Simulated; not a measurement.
Input file for the program: U-PBE/cc-pVTZ on CF, 2S+1 = 2, a point of a bond scan (R = 1.020 Å).

Input:
```yaml
crystal:
  periodic: [false, false, false]
  atoms:
    - {symbol: C, position_ang: [-0.00000000, -0.00000000, -0.76527781]}
    - {symbol: F, position_ang: [0.00000000, 0.00000000, 0.25509261]}
basis:
  gaussian:
    orbitals: cc-pVTZ
hamiltonian:
  xc: {name: PBE}
magnetization: {spin_polarized: true, initial_magnetization: 1}
```

The head of its log:

```
WARN dft: RAYON_NUM_THREADS=1 ignored (pool sized by the plan → 1); use --threads N
Functional definition: PBE
integrals: 0.01 GiB planned
310 factors; their error is unknown
mean field: 0.11 GiB planned
mean field evaluation 1: about -3742.0236 eV, gradient 2.0e1 eV
mean field evaluation 2: about -3742.0136 eV, gradient 1.9e1 eV
```

Problem. Give the final energy of this run.

Solution. -137.5758 hartree.
